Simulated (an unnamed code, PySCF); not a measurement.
Gas-phase reaction (SMILES): CCN -> [CH2]C + [NH2] (NH2); the C-N bond at the site shown breaks (other sites are not compared here).

Geometries: B3LYP-D3(BJ)/def2-TZVP minima from the unnamed code, one conformer each, not searched for the lowest. Correlated levels leave the core frozen unless marked. UHF or UKS for open shells. No spin-orbit coupling. No relativistic terms. CBS marks a two-point X^-3 extrapolation of the correlation energy; Hartree-Fock from the larger set. [CCSD(T)-MP2]/basis is that difference in the basis named. Thermal terms are rigid-rotor harmonic-oscillator values from B3LYP-D3(BJ) frequencies (PySCF) at 298.15 K and 1 atm. 1 Eh = 627.5095 kcal/mol. Electronic entropy comes from spin alone.

| species | E, RI-MP2/CBS(aug-cc-pVTZ,aug-cc-pVQZ)+[CCSD(T)-MP2]/aug-cc-pVTZ (unnamed code) (Eh) | E, B3LYP-D3(BJ)/def2-TZVPD (unnamed code + dftd3) (Eh) | H - E (Eh) | G - E (Eh) |
|---|---|---|---|---|
| CCN | -135.01440 | -135.24316 | 0.09774 | 0.06690 |
| [CH2]C | -79.04414 | -79.19750 | 0.06403 | 0.03493 |
| [NH2] (NH2) | -55.82323 | -55.90706 | 0.02268 | 0.00058 |

**Question.** Work out ΔE and ΔH, ΔG, ΔS and the equilibrium constant at 298.15 K at the first level, then ΔH at the second.

**Answer.** 
1. ΔE = [(-79.04414) + (-55.82323)] - [(-135.01440)] = 0.14703 Eh = 92.3 kcal/mol at RI-MP2/CBS(aug-cc-pVTZ,aug-cc-pVQZ)+[CCSD(T)-MP2]/aug-cc-pVTZ.
2. The terms H - E add up to -0.01103 Eh, so ΔH = (0.14703 + (-0.01103))×627.5095 = 85.3 kcal/mol.
3. The terms G - E add up to -0.03139 Eh, so ΔG = 72.6 kcal/mol, and ΔS = (-0.01103 - (-0.03139))×627509.5/298.15 = 42.9 cal/(mol K).
4. log10 K = -ΔG/(RT ln 10) = -53.2, with RT ln 10 = 1.3642 kcal/mol.
5. With ΔH and ΔS taken as constant, ΔG changes sign near ΔH/ΔS = 1990 K, a rough figure that leaves out heat capacities.
6. At B3LYP-D3(BJ)/def2-TZVPD the same steps give ΔE = 87.0 and ΔH = 80.1 kcal/mol, a shift of -5.2 from the first level.
7. Tabulated enthalpies of formation (CCN -11.3 kcal/mol, G2/97 table; [CH2]C 28.9 kcal/mol, G2/97 table; [NH2] (NH2) 45.1 kcal/mol, G2/97 table) give ΔH = 85.3, so the errors are +0.0 and -5.2 kcal/mol; the tables hold anharmonic motion, scalar relativity, spin-orbit effects, and any other conformers, which both levels lack, and core correlation, which the frozen-core level lacks. G2/97 and CRC values are older and not checked against later work.
